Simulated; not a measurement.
PbS (rock salt, Fm-3m), the unnamed program at the PBEsol level (PAW), all energies at zero smearing, with the estimated change up to a 700 eV cutoff added, with one set of potentials and settings (totals compare only within such a set). Cell of 2 atoms (1 S, 1 Pb): -12640.927 eV.

```json
[
 {"element": "S", "reference phase": "Fddd, 32 atoms in the cell", "E (eV/atom)": "-884.8920"},
 {"element": "Pb", "reference phase": "Fm-3m, 1 atoms in the cell", "E (eV/atom)": "-11754.9486"}
]
```

Formation energy per atom, worked out: (-12640.927 − 1×(-884.8920) − 1×(-11754.9486))/2 = -0.543 eV/atom (-52 kJ per mol of atoms), at 0 K, without zero-point energy or fitted corrections.

Measured, for comparison: ΔH_f (eV/atom) -0.51 [room temperature; 298 K; as given in McBride, Gordon, Reno, NASA TM-4513 (1993)] against -0.54. The calculation is for a static lattice.

Symmetry was held in the PBEsol relaxation. The references are the lowest solids computed at this level, not always the standard phases. Spin–orbit coupling is left out wherever it is not named.

Potentials: the later of the program's two PAW sets.
